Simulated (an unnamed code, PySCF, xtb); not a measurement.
Dimer: H2O (SMILES O) (first 3 atoms) with C2H2 (SMILES C#C); geometry from B3LYP-D3(BJ)/def2-TZVP, rigid monomers moved along the line of their centres of mass till O1···H6 is 2.48 Å.
(charge 0, multiplicity 1):
```xyz
7

O      0.0845    -0.3113    -0.1099
H      0.9437    -0.1383    -0.5090
H     -0.5401     0.2448    -0.5874
C     -0.0639    -0.1042     3.4242
C     -0.0971     0.0413     4.6132
H     -0.0326    -0.2275     2.3621
H     -0.1277     0.1662     5.6678
```

Interaction energies are E(AB) − E(A) − E(B) at the monomers' geometry in the complex; basis-set methods are counterpoise corrected. Rows marked so take none.

Rows in 3-21G, 6-311+G** carry no dispersion term and start afresh at each structure.

Programs: unnamed code (Gaussian basis) for Hartree–Fock, density functionals and correlated methods; PySCF for 3-21G rows, 6-311+G** rows; xtb for the GFN methods. Each number belongs to the level named beside it.

**Question.** One of these levels gives -2.43 kcal/mol for the interaction energy. Name it.
A) B3LYP/6-311+G** (no counterpoise)
B) GFN1-xTB
C) PBE0/def2-TZVPPD
D) HF/3-21G (no counterpoise)

**Answer.** C, PBE0/def2-TZVPPD. The others give -1.38 (GFN1-xTB), -6.74 (HF/3-21G (no counterpoise)), -2.87 (B3LYP/6-311+G** (no counterpoise))

The unnamed code is a quantum-chemistry and plane-wave program.
